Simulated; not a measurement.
A set of cells, compared by their volume per atom.

Cell A: InAg3 (Cu3Au type, Pm-3m), 4 atoms in the cell; this is a cell whose start was taken from, or built on, an entry of a structure database, and that this text hasn't matched to a measured one, k-point mesh 12×12×12 on the run's own vectors.
```
Ag3In
1.0
    4.23572     0.00000     0.00000
    0.00000     4.23572     0.00000
    0.00000     0.00000     4.23572
In Ag
1 3
Cartesian
  0.00000   0.00000   0.00000
  0.00000   2.11786   2.11786
  2.11786   0.00000   2.11786
  2.11786   2.11786   0.00000
```

Cell B: In2Ag (I4/mcm), 6 atoms in the cell; this is a cell whose start was taken from, or built on, an entry of a structure database, and that this text hasn't matched to a measured one, k-point mesh 12×12×12 on the run's own vectors.
```
AgIn2
1.0
    0.00000     0.00000     5.74068
   -3.49518     3.49518     2.87034
   -3.49518    -3.49518     2.87034
In Ag
4 2
Cartesian
 -2.41168  -1.08350   2.87034
 -4.57867   1.08350   8.61101
 -2.41168   1.08350   5.74068
 -4.57867  -1.08350   5.74068
 -3.49518   3.49518   7.17585
  0.00000   0.00000   1.43517
```

Computed with an electronic-structure code (plane waves, PAW), the program's default PAW set. Each column's cells are at rest at that level. Cells are local rest points, mostly with their start's symmetry. The meshes named are those of the closing points.

Values (Å³):

```json
[
 {"cell": "A", "PBE": "19.00"},
 {"cell": "B", "PBE": "23.38"}
]
```

With PBE the value of B exceeds that of A by 4.38 Å³.

The program is a code for electronic structure.
